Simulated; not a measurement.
Worked example: the barrier

An elementary step of C3H9N, closed shell (C₃H₆ (C=CC) + NH₃ → C₃H₆ (C=CC) + NH₃; bonds formed: H1–N7, C5–H6; bonds broken: H1–C2, H6–N7). “Start” is the structure reached by relaxing down from the saddle towards the reactants; PBE0-D4/def2-TZVP structures. The saddle:

```json
{"atom": "H1", "x (Å)": "1.1071", "y (Å)": "-0.1803", "z (Å)": "-0.3769"}
{"atom": "C2", "x (Å)": "0.4090", "y (Å)": "-1.0710", "z (Å)": "0.9585"}
{"atom": "C3", "x (Å)": "-0.8345", "y (Å)": "-0.7152", "z (Å)": "0.4474"}
{"atom": "H4", "x (Å)": "-1.3806", "y (Å)": "-1.5102", "z (Å)": "-0.0650"}
{"atom": "C5", "x (Å)": "-1.3513", "y (Å)": "0.5667", "z (Å)": "0.2940"}
{"atom": "H6", "x (Å)": "-0.0211", "y (Å)": "0.8694", "z (Å)": "-0.8028"}
{"atom": "N7", "x (Å)": "1.0455", "y (Å)": "0.6808", "z (Å)": "-1.0930"}
{"atom": "H8", "x (Å)": "0.8972", "y (Å)": "-0.4123", "z (Å)": "1.6773"}
{"atom": "H9", "x (Å)": "0.6745", "y (Å)": "-2.1189", "z (Å)": "1.0344"}
{"atom": "H10", "x (Å)": "-1.0093", "y (Å)": "1.3614", "z (Å)": "0.9575"}
{"atom": "H11", "x (Å)": "-2.3497", "y (Å)": "0.6948", "z (Å)": "-0.1073"}
{"atom": "H12", "x (Å)": "1.6699", "y (Å)": "1.4418", "z (Å)": "-0.8680"}
{"atom": "H13", "x (Å)": "1.1432", "y (Å)": "0.3929", "z (Å)": "-2.0560"}
```

Program: an electronic-structure code. Basis: def2-TZVPP and def2-QZVPP. Cores are frozen in the correlated methods.

Energies in eV:

| quantity | saddle | start |
| --- | --- | --- |
| Hartree–Fock, triple zeta (X = 3) | -4713.73451 | -4716.84856 |
| Hartree–Fock, quadruple zeta (X = 4) | -4713.95805 | -4717.08553 |
| MP2 correlation, X = 3 | -21.19420 | -20.30893 |
| MP2 correlation, X = 4 | -22.52515 | -21.63447 |
| CCSD(T) correlation, X = 3 | -23.11048 | -22.38746 |

Question: Work out the barrier at the basis limit: extrapolate Hartree–Fock as E(X) = E∞ + A exp(−7.88 √X) and the MP2 correlation as E(X) = E∞ + B X^−2.97 (the exponents that Neese and Valeev fitted for def2-TZVPP and QZVPP), then add CCSD(T) − MP2 in triple zeta.

Answer: Each step is linear, so take the differences first (saddle − start): Hartree–Fock 3.11405 (X = 3) and 3.12748 (X = 4); MP2 correlation -0.88527 and -0.89068; CCSD(T) correlation -0.72302.
Two points give E∞ = E(4) + w [E(4) − E(3)], with w = 1/(exp(7.88 (2 − √3)) − 1) = 0.1377 for Hartree–Fock and w = 1/((4/3)^2.97 − 1) = 0.7407 for the correlation.
Hartree–Fock: 3.12748 + 0.1377 × 0.01343 = 3.1293 eV.
MP2 correlation: -0.89068 + 0.7407 × (-0.00541) = -0.8947 eV.
CCSD(T) − MP2: -0.72302 − (-0.88527) = 0.1623 eV.
Sum: 3.1293 + (-0.8947) + 0.1623 = 2.3969 eV, or 55.27 kcal/mol. Plain CCSD(T) in triple zeta gives 2.3910 eV, so the larger basis shifts the result by 0.0059 eV.

T1 diagnostic: at most 0.013.

For scale, one of the runs: CCSD(T)/def2-TZVPP, 250 basis functions, launched by `dft run in.yaml --threads 4 --pin off --events-out ev --progress --plain --max-ram 9574MiB`. The run took 2.1 min on 4 CPU threads of an Arm Neoverse V1 (shared host), with 5.6 GiB of host memory at its peak.
